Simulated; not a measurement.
The input, for the program:

```yaml
crystal:
  periodic: [false, false, false]
  atoms:
    - {symbol: Ga, position_ang: [0.000000, -0.360630, 1.363616]}
    - {symbol: P, position_ang: [0.000000, 1.527421, 0.000000]}
    - {symbol: Ga, position_ang: [0.000000, -0.360630, -1.363616]}
    - {symbol: H, position_ang: [0.000000, 2.954960, 0.000000]}
basis:
  gaussian: {orbitals: 6-31G}
magnetization: {spin_polarized: false, initial_magnetization: 4}
correlation: {method: sc_nevpt2, electrons: outside_noble_gas, active_space: {window: {electrons: 12, orbitals: 8}}}
```

```sh
$ dft run in.yaml --threads 1 --pin off --events-out ev --progress --plain --max-ram 2393MiB
```

(1) Roughly how long does this take on 1 thread of Intel Xeon 6975P-C, shared host, and how much host memory?

```
672 factors; integrals over basis functions are off by at most 3.4e-4 eV
mean field evaluation 1: about -113932.7285 eV, gradient 8.2e0 eV
mean field evaluation 2: about -113932.8159 eV, gradient 8.3e0 eV
mean field evaluation 4: about -113933.5287 eV, gradient 1.3e0 eV
mean field evaluation 8: about -113933.6107 eV, gradient 5.0e-1 eV
mean field evaluation 16: about -113933.6277 eV, gradient 1.4e-2 eV
mean field evaluation 32: about -113933.8456 eV, gradient 2.4e-4 eV
mean field evaluation 64: about -113932.1365 eV, gradient 1.5e-6 eV
mean field evaluation 96: about -113931.7382 eV, gradient 1.3e1 eV
mean field evaluation 128: about -113932.9679 eV, gradient 4.3e-1 eV
mean field -113933.84564915 eV, -4186.9916004721 hartree, gradient 2.3e-6 eV, S^2 6.000000; 15 other end points of the search recorded, 0 dependent functions left out
reference -113933.62769652 eV, -4186.9835908604 hartree; 41, 37 occupied and 32, 36 virtual orbitals, 672 factors
state -113933.86701759 eV, -4186.9923857477 hartree
state -113933.86701759 eV, -4186.9923857477 hartree; corrected -113936.04920071 eV, -4187.0725794981 hartree
state -113933.04098906 eV, -4186.9620297592 hartree
state -113933.04098906 eV, -4186.9620297592 hartree; corrected -113935.34445465 eV, -4187.0466805582 hartree
state -113933.86701759 eV, -4186.9923857477 hartree; corrected -113936.04920071 eV, -4187.0725794981 hartree
Total energy: -113936.04920071 eV, -4187.0725794981 hartree
```

Results:

(1) 39 s wall and 0.23 GiB.
